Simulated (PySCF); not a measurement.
Gas-phase reaction: 3 C4H8 (1-butene) = 4 C3H6 (cyclic)

Energies from PySCF, thermal terms from the rigid-rotor harmonic-oscillator model, ideal gas at 1 bar. Table values come from the NASA 1993 polynomials. † marks an energy on the PBE0/def2-TZVP geometry and frequencies. All species are closed-shell singlets. For this reaction the table lies outside the span of B3LYP, M06-2X, MP2, PBE0, r2SCAN, ωB97M-V, ωB97X-V in their largest bases here; which side is off was not settled.

BLYP/def2-TZVP† gives ΔH°(298 K) = 223.0 kJ.

**Question.** What does PBE/def2-TZVP† give, and where does the table lie?

**Answer.** PBE/def2-TZVP†: 169.4 kJ. Table: 214.8 kJ.
